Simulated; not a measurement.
**Surface energy of the (10-10) face of hcp Zr at several levels of theory**

No measured value is used here.

```json
[
 {"level (code)": "LDA", "value (J/m²)": "___"},
 {"level (code)": "PBE", "value (J/m²)": "1.67"},
 {"level (code)": "PBEsol", "value (J/m²)": "1.83"},
 {"level (code)": "r²SCAN", "value (J/m²)": "1.82"},
 {"level (code)": "HSE06", "value (J/m²)": "1.93"}
]
```

Q: Fill in the missing entries.

A: 
- LDA, value (J/m²): 1.88

Computed faces are unreconstructed. LDA, PBE, PBEsol, r²SCAN: the run warned of electron density left in the vacuum. HSE06: exact exchange on metals is sensitive to the k mesh and can open a false gap. HSE06: the run warned that the count of filled bands differs between k points. Values are at the level's own relaxed cell; HSE06 at the r²SCAN cell. The program's density-functional and Hartree–Fock values are scalar-relativistic unless marked +SOC, with PAW data made under PBE.
